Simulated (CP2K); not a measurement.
# PBE0/aug-cc-pVTZ run of Li2 (lithium dimer)

What is the energy change on altering one bond length of Li2 (lithium dimer) at PBE0/aug-cc-pVTZ? 

The calculation is run with CP2K 2026.2.

## Step 1: Starting point

Li2: 2 atoms, total charge 0, spin state singlet. SMILES: `[Li][Li]`. The bond length is the measured one.

Bond lengths: Li1–Li2 2.673 Å.

## Step 2: The energy at PBE0/aug-cc-pVTZ

Input file mol.inp:

```
&FORCE_EVAL
  METHOD QUICKSTEP
  &DFT
    BASIS_SET_FILE_NAME ./aug_cc_pvtz.basis
    POTENTIAL_FILE_NAME POTENTIAL
    CHARGE 0
    MULTIPLICITY 1
    &QS
      METHOD GAPW
      EPS_DEFAULT 1.0E-10
    &END
    &MGRID
      CUTOFF 280
      REL_CUTOFF 50
      NGRIDS 4
    &END
    &POISSON
      PERIODIC NONE
      POISSON_SOLVER MULTIPOLE
    &END
    &SCF
      SCF_GUESS ATOMIC
      EPS_SCF 1.0E-07
      MAX_SCF 80
      ADDED_MOS 3
      &DIAGONALIZATION
        ALGORITHM STANDARD
      &END
      &MIXING
        METHOD DIRECT_P_MIXING
        ALPHA 0.4
      &END
    &END
    &XC
      &XC_FUNCTIONAL
        &HYB_GGA_XC_PBEH
        &END
      &END
      &HF
        FRACTION 0.25
        &SCREENING
          EPS_SCHWARZ 1.0E-10
          SCREEN_ON_INITIAL_P F
        &END
        &INTERACTION_POTENTIAL
          POTENTIAL_TYPE COULOMB
        &END
        &MEMORY
          MAX_MEMORY 1050
        &END
      &END
    &END
    &PRINT
      &MOMENTS
        PERIODIC F
        REFERENCE COM
        MAX_MOMENT 1
      &END
      &MO ON
        ENERGIES T
        OCCUPATION_NUMBERS T
        NDIGITS 6
        &EACH
          QS_SCF 0
        &END
        ADD_LAST NUMERIC
      &END
      &LOWDIN ON
      &END
      &HIRSHFELD OFF
      &END
    &END
  &END
  &SUBSYS
    &CELL
      ABC [angstrom] 11 11 13.7
      PERIODIC NONE
    &END
    &COORD
      Li     0.000000     0.000000     0.000000
      Li     0.000000     0.000000     2.672900
    &END
    &TOPOLOGY
      &CENTER_COORDINATES
      &END
    &END
    &KIND Li
      BASIS_SET aug-cc-pVTZ
      POTENTIAL ALL
      LEBEDEV_GRID 194
      RADIAL_GRID 100
    &END
  &END
&END
&GLOBAL
  PROJECT mol
  RUN_TYPE ENERGY
  PRINT_LEVEL MEDIUM
&END
```

Launch:

```sh
OMP_NUM_THREADS=1 cp2k.psmp -i mol.inp -o mol.out
```

The program printed:

```text
CP2K| version string:                                       CP2K version 2026.2
[...]
 GLOBAL| Method name                                                        CP2K
[...]
 GLOBAL| Run type                                                         ENERGY
[...]
 DFT| Spin restricted Kohn-Sham (RKS) calculation                            RKS
 DFT| Multiplicity                                                             1
[...]
 DFT| Charge                                                                   0
[...]
 FUNCTIONAL| HYB_GGA_XC_PBEH:
[...]
 QS| Method:                                                                GAPW
[...]
 QS| Density cutoff [a.u.]:                                                140.0
[...]
 QS| Relative density cutoff [a.u.]:                                        25.0
[...]
                             - Atoms:                                          2
[...]
                             - Spherical basis functions:                     92
[...]
 Number of electrons:                                                          6
[...]
     1 P_Mix/Diag. 0.40E+00    8.6     0.75810961       -14.9335716446 -1.49E+01
[...]
    13 DIIS/Diag.  0.57E-08    2.3     0.00000003       -14.9638708244  2.13E-14
  *** SCF run converged in    13 steps ***
[...]
  Overlap energy of the core charge distribution:               0.00000000000000
  Self energy of the core charge distribution:                -12.69426562982452
  Core Hamiltonian energy:                                      0.46886814547316
  Hartree energy:                                               3.13491011495122
  Exchange-correlation energy:                                 -1.54591351748374
  Hartree-Fock Exchange energy:                                -0.88861643451221
[...]
                     Mulliken Population Analysis
 #  Atom  Element  Kind  Atomic population                           Net charge
       1     Li       1          3.000000                             -0.000000
       2     Li       1          3.000000                              0.000000
 # Total charge                              6.000000                 -0.000000
[...]
  Dipole moment [Debye]
    X=  0.3691392E-09 Y=  0.3691419E-09 Z=  0.2205827E-10  Total=      0.0000000
 ENERGY| Total FORCE_EVAL ( QS ) energy [hartree]            -14.963870824364065
[...]
```

Wall time 37 s (1 thread of Arm Neoverse V1, shared host); peak memory 0.98 GiB.

## Step 3: The distorted shape, same level

Input file qs.inp:

```
&global
  project_name qs
  run_type ENERGY
  print_level MEDIUM
&end

&force_eval
  method Quickstep
  &dft
    basis_set_file_name ./aug_cc_pvtz.basis
    potential_file_name POTENTIAL
    charge 0
    multiplicity 1
    &qs
      method GAPW
      eps_default 1.0E-10
    &end
    &mgrid
      cutoff 280
      rel_cutoff 50
      ngrids 4
    &end
    &poisson
      periodic NONE
      poisson_solver MULTIPOLE
    &end
    &scf
      scf_guess ATOMIC
      eps_scf 1.0E-07
      max_scf 100
      added_mos 5
      &diagonalization
        algorithm STANDARD
      &end
      &mixing
        method DIRECT_P_MIXING
        alpha 0.4
      &end
    &end
    &xc
      &xc_functional
        &hyb_gga_xc_pbeh
        &end
      &end
      &hf
        fraction 0.25
        &screening
          eps_schwarz 1.0E-10
          screen_on_initial_p F
        &end
        &interaction_potential
          potential_type COULOMB
        &end
        &memory
          max_memory 1050
        &end
      &end
    &end
    &print
      &moments
        periodic F
        reference COM
        max_moment 1
      &end
      &mo ON
        energies T
        occupation_numbers T
        ndigits 6
        &each
          qs_scf 0
        &end
        add_last NUMERIC
      &end
      &lowdin ON
      &end
      &hirshfeld OFF
      &end
    &end
  &end
  &subsys
    &cell
      abc [angstrom] 11 11 16.9
      periodic NONE
    &end
    &coord
      UNIT bohr
      Li     0.0000000     0.0000000    -6.0612965
      Li     0.0000000     0.0000000     5.0510490
    &end
    &topology
      &center_coordinates
      &end
    &end
    &kind Li
      basis_set aug-cc-pVTZ
      potential ALL
      lebedev_grid 194
      radial_grid 100
    &end
  &end
&end
```

Launch:

```sh
OMP_NUM_THREADS=1 cp2k.psmp -i qs.inp -o qs.out
```

The program printed:

```text
CP2K| version string:                                       CP2K version 2026.2
[...]
 GLOBAL| Method name                                                        CP2K
[...]
 GLOBAL| Run type                                                         ENERGY
[...]
 DFT| Spin restricted Kohn-Sham (RKS) calculation                            RKS
 DFT| Multiplicity                                                             1
[...]
 DFT| Charge                                                                   0
[...]
 FUNCTIONAL| HYB_GGA_XC_PBEH:
[...]
 QS| Method:                                                                GAPW
[...]
 QS| Density cutoff [a.u.]:                                                140.0
[...]
 QS| Relative density cutoff [a.u.]:                                        25.0
[...]
                             - Atoms:                                          2
[...]
                             - Spherical basis functions:                     92
[...]
 Number of electrons:                                                          6
[...]
     1 P_Mix/Diag. 0.40E+00    8.6     0.60513077       -14.8901836727 -1.49E+01
[...]
    14 DIIS/Diag.  0.23E-07    2.9     0.00000002       -14.9146974869  2.31E-14
  *** SCF run converged in    14 steps ***
[...]
  Overlap energy of the core charge distribution:               0.00000000000000
  Self energy of the core charge distribution:                -12.69426562982452
  Core Hamiltonian energy:                                      0.39953672952098
  Hartree energy:                                               3.18777766736478
  Exchange-correlation energy:                                 -1.49728209748929
  Hartree-Fock Exchange energy:                                -0.86771532441809
[...]
                     Mulliken Population Analysis
 #  Atom  Element  Kind  Atomic population                           Net charge
       1     Li       1          3.000000                              0.000000
       2     Li       1          3.000000                             -0.000000
 # Total charge                              6.000000                 -0.000000
[...]
  Dipole moment [Debye]
    X= -0.4758443E-10 Y= -0.4757424E-10 Z= -0.1383429E-05  Total=      0.0000014
 ENERGY| Total FORCE_EVAL ( QS ) energy [hartree]            -14.914697486857817
[...]
```

Run time: 47 s. Hardware: 1 thread of Arm Neoverse V1, shared host; peak memory 1.2 GiB.

## Step 4: Outcome

Level: PBE0/aug-cc-pVTZ.

| quantity | value |
| --- | --- |
| first shape: total energy | -14.96387 Eh |
| first shape: dipole moment | 0.00 D |
| first shape: HOMO energy | -3.73 eV |
| first shape: LUMO energy | -1.28 eV |
| first shape: HOMO–LUMO gap | 2.45 eV |
| distorted shape: total energy | -14.91470 Eh |
| distorted shape: dipole moment | 0.00 D |
| distorted shape: HOMO energy | -3.23 eV |
| distorted shape: LUMO energy | -2.34 eV |
| distorted shape: HOMO–LUMO gap | 0.88 eV |
| energy change with the Li1–Li2 bond stretched from 2.673 to 5.880 Å | 1.338 eV |

One bond (distorted shape) is far stretched, which a spin-restricted single reference describes badly; a broken-symmetry solution may lie lower. With the Li1–Li2 bond stretched from 2.673 to 5.880 Å the energy rises by 1.34 eV (129 kJ/mol). The first shape isn't relaxed at this level, so the change isn't measured from a minimum. A restricted reference can't describe the breaking bond well at this length.
